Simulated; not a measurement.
Reaction (formal loss of a carbene): `C=CC(C)Cl` → `C=CCCl` + `[CH2]` (triplet)

Calculated with an electronic-structure code (gas phase, PBE0-D4/def2-TZVP geometries, no zero-point term in ΔE). CBS: MP2 limit from def2 TZ/QZ plus the TZ coupled-cluster correction, frozen cores. This one scheme is used for every species. DFT in def2-TZVPP. Triplets are unrestricted, without spin–orbit coupling. Each species was taken in one conformer, which may not be the lowest.

| level | ΔE (kJ/mol) |
| --- | --- |
| r2SCANh-D4 | 423.2 |
| CCSD(T)/def2-TZVPP | 437.3 |

(1) What does CCSD(T)/CBS give? (An estimate is asked.)

(2) What do rigid-rotor, harmonic-oscillator terms from PBE0-D4/def2-TZVP frequencies (298.15 K, 1 bar) make of the CCSD(T)/CBS value? (An estimate is asked.)

Largest T1 diagnostic among the species: 0.011.

Results:

(1) The calculation gave: +448.6 kJ/mol. The listed levels differ from it by -25.4, -11.3 kJ/mol.

(2) Computed: ΔZPE = -28.1 kJ/mol, ΔH = +427.0 kJ/mol, ΔS = 167 J/(mol·K), ΔG = +377.1 kJ/mol. Open shells count their whole term as degenerate.

At CCSD(T), def2-SVP lies −13.2 kJ/mol from the extrapolated value and def2-TZVPP −11.3 kJ/mol. From BLYP to BHLYP (50 % exact exchange), in def2-TZVPP and without D4, ΔE moves by −3.4 kJ/mol.

CCSD(T)/CBS has its own doubt, a few kJ/mol and more with outer-core shells, so smaller differences from it don't rank the levels.

Wall times of runs on species here (3 to 12 atoms): CCSD(T)/def2-SVP single point (3 runs), 0.46 to 5.5 s each; r2SCANh-D4/def2-TZVPP single point (3 runs), 0.81 to 5.5 s each; PBE0-D4/def2-TZVP relaxation (3 runs), 2.4 to 30 s each; PBE0-D4/def2-TZVP vibrational analysis (3 runs), 1.9 s to 2.8 min each. They ran on 2 to 4 threads of AMD EPYC 7R13 or Arm Neoverse V1. The hosts were shared with other jobs. The program was a development build.
